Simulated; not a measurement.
Molecular dynamics of AlH5O

Input file:

```yaml
crystal:
  periodic: [false, false, false]
  atoms:
    - { symbol: O, position_ang: [-0.149875, -1.173857, -0.159928] }
    - { symbol: Al, position_ang: [0.143058, 0.867092, -0.151523] }
    - { symbol: H, position_ang: [-0.997027, -1.400511, 0.272986] }
    - { symbol: H, position_ang: [0.545934, -1.629308, 0.354897] }
    - { symbol: H, position_ang: [0.323906, 1.223795, -1.706613] }
    - { symbol: H, position_ang: [-1.266523, 1.216188, 0.560254] }
    - { symbol: H, position_ang: [1.461826, 0.8286, 0.784228] }
basis:
  gaussian: { orbitals: def2-SVP }
hamiltonian:
  xc: pbe
md:
  timestep: 0.5
  n_steps: 166
  ensemble: nvt_nose_hoover
  temperature: 200.0
  initial_velocities: maxwell_boltzmann
  seed: 639691
  nose_hoover: { tau: 100.0, chain_length: 1 }
```

Launched with:

```bash
$ dft run input.yaml --threads 1 --pin off --max-ram 2048MiB --backend cpu --events-out ev --progress --plain --runs-dir out
```

It starts from a relaxed structure.

Output, in part (one step line in 3, the closing report, with atoms numbered from 0):

```
md step     0: t =     0.00 fs  T =   200.0 K  F+E_penalty+E_count = -8715.19784069 eV  E_kin = 0.129260 eV  conserved = -8715.06858069 eV  (22 SCF iters)
md step     3: t =     1.50 fs  T =   170.9 K  F+E_penalty+E_count = -8715.17875632 eV  E_kin = 0.110462 eV  conserved = -8715.06829485 eV  (25 SCF iters)
md step     6: t =     3.00 fs  T =   129.1 K  F+E_penalty+E_count = -8715.15161684 eV  E_kin = 0.083461 eV  conserved = -8715.06816292 eV  (25 SCF iters)
md step     9: t =     4.50 fs  T =   103.2 K  F+E_penalty+E_count = -8715.13492160 eV  E_kin = 0.066703 eV  conserved = -8715.06824291 eV  (25 SCF iters)
md step    12: t =     6.00 fs  T =    86.3 K  F+E_penalty+E_count = -8715.12381595 eV  E_kin = 0.055794 eV  conserved = -8715.06807326 eV  (25 SCF iters)
md step    15: t =     7.50 fs  T =   102.3 K  F+E_penalty+E_count = -8715.13423079 eV  E_kin = 0.066106 eV  conserved = -8715.06821778 eV  (25 SCF iters)
md step    18: t =     9.00 fs  T =   122.6 K  F+E_penalty+E_count = -8715.14755705 eV  E_kin = 0.079206 eV  conserved = -8715.06851151 eV  (25 SCF iters)
md step    21: t =    10.50 fs  T =    97.8 K  F+E_penalty+E_count = -8715.13129336 eV  E_kin = 0.063227 eV  conserved = -8715.06830656 eV  (25 SCF iters)
md step    24: t =    12.00 fs  T =    60.6 K  F+E_penalty+E_count = -8715.10702247 eV  E_kin = 0.039147 eV  conserved = -8715.06818233 eV  (25 SCF iters)
md step    27: t =    13.50 fs  T =    38.8 K  F+E_penalty+E_count = -8715.09293109 eV  E_kin = 0.025104 eV  conserved = -8715.06818545 eV  (25 SCF iters)
md step    30: t =    15.00 fs  T =    39.4 K  F+E_penalty+E_count = -8715.09311933 eV  E_kin = 0.025493 eV  conserved = -8715.06803185 eV  (25 SCF iters)
md step    33: t =    16.50 fs  T =    82.7 K  F+E_penalty+E_count = -8715.12123148 eV  E_kin = 0.053450 eV  conserved = -8715.06827698 eV  (26 SCF iters)
md step    36: t =    18.00 fs  T =   122.3 K  F+E_penalty+E_count = -8715.14688866 eV  E_kin = 0.079028 eV  conserved = -8715.06853529 eV  (23 SCF iters)
md step    39: t =    19.50 fs  T =   112.7 K  F+E_penalty+E_count = -8715.14021455 eV  E_kin = 0.072844 eV  conserved = -8715.06826295 eV  (25 SCF iters)
md step    42: t =    21.00 fs  T =    95.3 K  F+E_penalty+E_count = -8715.12870443 eV  E_kin = 0.061583 eV  conserved = -8715.06821258 eV  (25 SCF iters)
md step    45: t =    22.50 fs  T =    84.8 K  F+E_penalty+E_count = -8715.12177741 eV  E_kin = 0.054807 eV  conserved = -8715.06825040 eV  (24 SCF iters)
md step    48: t =    24.00 fs  T =    80.5 K  F+E_penalty+E_count = -8715.11859823 eV  E_kin = 0.052006 eV  conserved = -8715.06805417 eV  (24 SCF iters)
md step    51: t =    25.50 fs  T =   110.9 K  F+E_penalty+E_count = -8715.13821147 eV  E_kin = 0.071656 eV  conserved = -8715.06824423 eV  (24 SCF iters)
md step    54: t =    27.00 fs  T =   141.3 K  F+E_penalty+E_count = -8715.15776909 eV  E_kin = 0.091290 eV  conserved = -8715.06849644 eV  (24 SCF iters)
md step    57: t =    28.50 fs  T =   127.8 K  F+E_penalty+E_count = -8715.14851218 eV  E_kin = 0.082599 eV  conserved = -8715.06829435 eV  (25 SCF iters)
md step    60: t =    30.00 fs  T =   100.7 K  F+E_penalty+E_count = -8715.13063007 eV  E_kin = 0.065072 eV  conserved = -8715.06825216 eV  (25 SCF iters)
md step    63: t =    31.50 fs  T =    75.0 K  F+E_penalty+E_count = -8715.11371356 eV  E_kin = 0.048464 eV  conserved = -8715.06819777 eV  (25 SCF iters)
md step    66: t =    33.00 fs  T =    66.7 K  F+E_penalty+E_count = -8715.10795153 eV  E_kin = 0.043103 eV  conserved = -8715.06800510 eV  (25 SCF iters)
md step    69: t =    34.50 fs  T =   103.9 K  F+E_penalty+E_count = -8715.13199298 eV  E_kin = 0.067131 eV  conserved = -8715.06828978 eV  (25 SCF iters)
md step    72: t =    36.00 fs  T =   135.6 K  F+E_penalty+E_count = -8715.15226571 eV  E_kin = 0.087622 eV  conserved = -8715.06849025 eV  (25 SCF iters)
md step    75: t =    37.50 fs  T =   125.2 K  F+E_penalty+E_count = -8715.14484694 eV  E_kin = 0.080945 eV  conserved = -8715.06821181 eV  (25 SCF iters)
md step    78: t =    39.00 fs  T =   113.6 K  F+E_penalty+E_count = -8715.13691640 eV  E_kin = 0.073402 eV  conserved = -8715.06825243 eV  (25 SCF iters)
md step    81: t =    40.50 fs  T =   102.1 K  F+E_penalty+E_count = -8715.12901677 eV  E_kin = 0.065957 eV  conserved = -8715.06820309 eV  (25 SCF iters)
md step    84: t =    42.00 fs  T =   102.2 K  F+E_penalty+E_count = -8715.12854404 eV  E_kin = 0.066060 eV  conserved = -8715.06801286 eV  (25 SCF iters)
md step    87: t =    43.50 fs  T =   141.7 K  F+E_penalty+E_count = -8715.15383426 eV  E_kin = 0.091554 eV  conserved = -8715.06829170 eV  (25 SCF iters)
md step    90: t =    45.00 fs  T =   172.2 K  F+E_penalty+E_count = -8715.17309890 eV  E_kin = 0.111310 eV  conserved = -8715.06845647 eV  (25 SCF iters)
md step    93: t =    46.50 fs  T =   162.9 K  F+E_penalty+E_count = -8715.16618159 eV  E_kin = 0.105269 eV  conserved = -8715.06828442 eV  (23 SCF iters)
md step    96: t =    48.00 fs  T =   137.8 K  F+E_penalty+E_count = -8715.14941335 eV  E_kin = 0.089074 eV  conserved = -8715.06834680 eV  (25 SCF iters)
md step    99: t =    49.50 fs  T =    96.9 K  F+E_penalty+E_count = -8715.12226389 eV  E_kin = 0.062635 eV  conserved = -8715.06814354 eV  (25 SCF iters)
md step   102: t =    51.00 fs  T =    77.8 K  F+E_penalty+E_count = -8715.10934624 eV  E_kin = 0.050257 eV  conserved = -8715.06797363 eV  (19 SCF iters)
md step   105: t =    52.50 fs  T =   106.7 K  F+E_penalty+E_count = -8715.12798293 eV  E_kin = 0.068960 eV  conserved = -8715.06832458 eV  (25 SCF iters)
md step   108: t =    54.00 fs  T =   123.1 K  F+E_penalty+E_count = -8715.13810054 eV  E_kin = 0.079541 eV  conserved = -8715.06842240 eV  (25 SCF iters)
md step   111: t =    55.50 fs  T =   105.2 K  F+E_penalty+E_count = -8715.12576398 eV  E_kin = 0.067979 eV  conserved = -8715.06820916 eV  (25 SCF iters)
md step   114: t =    57.00 fs  T =    83.3 K  F+E_penalty+E_count = -8715.11121725 eV  E_kin = 0.053812 eV  conserved = -8715.06830235 eV  (25 SCF iters)
md step   117: t =    58.50 fs  T =    52.1 K  F+E_penalty+E_count = -8715.09049094 eV  E_kin = 0.033647 eV  conserved = -8715.06809254 eV  (25 SCF iters)
md step   120: t =    60.00 fs  T =    47.9 K  F+E_penalty+E_count = -8715.08741476 eV  E_kin = 0.030944 eV  conserved = -8715.06796699 eV  (19 SCF iters)
md step   123: t =    61.50 fs  T =    90.7 K  F+E_penalty+E_count = -8715.11504503 eV  E_kin = 0.058637 eV  conserved = -8715.06828327 eV  (25 SCF iters)
md step   126: t =    63.00 fs  T =   126.6 K  F+E_penalty+E_count = -8715.13763646 eV  E_kin = 0.081802 eV  conserved = -8715.06834833 eV  (25 SCF iters)
md step   129: t =    64.50 fs  T =   137.4 K  F+E_penalty+E_count = -8715.14383154 eV  E_kin = 0.088822 eV  conserved = -8715.06830664 eV  (25 SCF iters)
md step   132: t =    66.00 fs  T =   125.6 K  F+E_penalty+E_count = -8715.13546608 eV  E_kin = 0.081151 eV  conserved = -8715.06841212 eV  (23 SCF iters)
md step   135: t =    67.50 fs  T =    83.1 K  F+E_penalty+E_count = -8715.10702475 eV  E_kin = 0.053699 eV  conserved = -8715.06806213 eV  (25 SCF iters)
md step   138: t =    69.00 fs  T =    69.3 K  F+E_penalty+E_count = -8715.09759079 eV  E_kin = 0.044792 eV  conserved = -8715.06798316 eV  (19 SCF iters)
md step   141: t =    70.50 fs  T =    99.2 K  F+E_penalty+E_count = -8715.11671756 eV  E_kin = 0.064113 eV  conserved = -8715.06832403 eV  (25 SCF iters)
md step   144: t =    72.00 fs  T =   114.0 K  F+E_penalty+E_count = -8715.12557841 eV  E_kin = 0.073699 eV  conserved = -8715.06831778 eV  (25 SCF iters)
md step   147: t =    73.50 fs  T =   107.3 K  F+E_penalty+E_count = -8715.12040401 eV  E_kin = 0.069355 eV  conserved = -8715.06823321 eV  (25 SCF iters)
md step   150: t =    75.00 fs  T =    89.0 K  F+E_penalty+E_count = -8715.10799091 eV  E_kin = 0.057526 eV  conserved = -8715.06833220 eV  (25 SCF iters)
md step   153: t =    76.50 fs  T =    51.6 K  F+E_penalty+E_count = -8715.08299257 eV  E_kin = 0.033332 eV  conserved = -8715.06801984 eV  (25 SCF iters)
md step   156: t =    78.00 fs  T =    46.7 K  F+E_penalty+E_count = -8715.07944947 eV  E_kin = 0.030150 eV  conserved = -8715.06798308 eV  (20 SCF iters)
md step   159: t =    79.50 fs  T =    83.2 K  F+E_penalty+E_count = -8715.10285846 eV  E_kin = 0.053774 eV  conserved = -8715.06824215 eV  (25 SCF iters)
md step   162: t =    81.00 fs  T =   117.2 K  F+E_penalty+E_count = -8715.12402020 eV  E_kin = 0.075735 eV  conserved = -8715.06821292 eV  (25 SCF iters)
md step   165: t =    82.50 fs  T =   145.4 K  F+E_penalty+E_count = -8715.14131118 eV  E_kin = 0.093952 eV  conserved = -8715.06830379 eV  (25 SCF iters)
md step   166: t =    83.00 fs  T =   151.7 K  F+E_penalty+E_count = -8715.14508855 eV  E_kin = 0.098030 eV  conserved = -8715.06838854 eV  (23 SCF iters)
Total energy: -8715.14512449 eV, -320.2756759876 hartree
Atom 0 at    -0.167768    -1.198721    -0.162778 Å, force    -0.654974     0.693922     0.120848 eV/Å
Atom 1 at     0.151592     0.885483    -0.148009 Å, force    -0.281885    -0.247807     0.299610 eV/Å
Atom 2 at    -0.821086    -1.360869     0.552119 Å, force     0.195835    -0.139612    -0.139108 eV/Å
Atom 3 at     0.578587    -1.793874    -0.017060 Å, force     0.408614    -0.323190     0.174136 eV/Å
Atom 4 at     0.347859     1.053374    -1.707006 Å, force     0.227280     0.146750    -0.288178 eV/Å
Atom 5 at    -1.318629     1.241561     0.440418 Å, force     0.041069    -0.090272    -0.009105 eV/Å
Atom 6 at     1.336947     1.000933     0.948450 Å, force     0.064062    -0.039791    -0.158203 eV/Å
Dipole moment:     0.006629    -0.936702     0.242458 e Å
```

All steps were run. The conserved energy stayed within 0.094 meV per atom of its start (net change 0.027 meV per atom), so the integration is sound. The mean temperature of the second half is 48 % below the set value. A run of 0.083 ps of so small a system gives no equilibrium averages.

The same pairs are bonded in the first frame and the last. Pairs count as bonded within 1.25 times the sum of covalent radii (0.12 Å more for H–H).

Last frame:

```xyz
7
Properties=species:S:1:pos:R:3
O -0.168 -1.199 -0.163
Al 0.152 0.885 -0.148
H -0.821 -1.361 0.552
H 0.579 -1.794 -0.017
H 0.348 1.053 -1.707
H -1.319 1.242 0.440
H 1.337 1.001 0.948
```

Time of the run: 2.6 min on 1 thread of Arm Neoverse V2, with other jobs on the host, peak memory 0.09 GiB.
